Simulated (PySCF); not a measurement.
The aim was a calculation of CH3F, charge -1, doublet, at the geometry of the source list (a state made from the parent by changing its charge; the spin is typed, not shown lowest) (in this run its highest filled SCF level lies above zero, so its values depend strongly on the basis, on diffuse functions most of all) with MP2/cc-pVDZ run with PySCF.

Here is a job for PySCF.
```python
from pyscf import gto, scf, mp

mol = gto.Mole()
mol.atom = '''
    C    -0.068600    0.010300    0.007200
    F     1.272400   -0.191100   -0.132900
    H    -0.326100   -0.144400    1.055800
    H    -0.290900    1.033000   -0.300300
    H    -0.586800   -0.707800   -0.629800
'''
mol.basis = 'cc-pvdz'
mol.charge = -1
mol.spin = 2
mol.verbose = 4
mol.build()

mf = scf.UHF(mol)
mf.kernel()

pt = mp.MP2(mf)
pt.kernel()
print('E(MP2) = %.10f' % pt.e_tot)
```

The log (banner, timings and long lists left out):

```
Traceback (most recent call last):
  File "input.py", line 15, in <module>
  File "site-packages/pyscf/gto/mole.py", line 2604, in build
  File "site-packages/pyscf/gto/mole.py", line 2392, in nelec
RuntimeError: Electron number 19 and spin 2 are not consistent
Note mol.spin = 2S = Nalpha - Nbeta, not 2S+1
```

Task: What went wrong, and how is it mended?

Result: spin was given the multiplicity 2S+1, but PySCF reads 2S. The program stops before any SCF cycle: `RuntimeError: Electron number 19 and spin 2 are not consistent`. Mend: spin=1.
```diff
 mol.charge = -1
-mol.spin = 2
+mol.spin = 1
 mol.build()
```
The mended run converges to -139.21431 Eh.
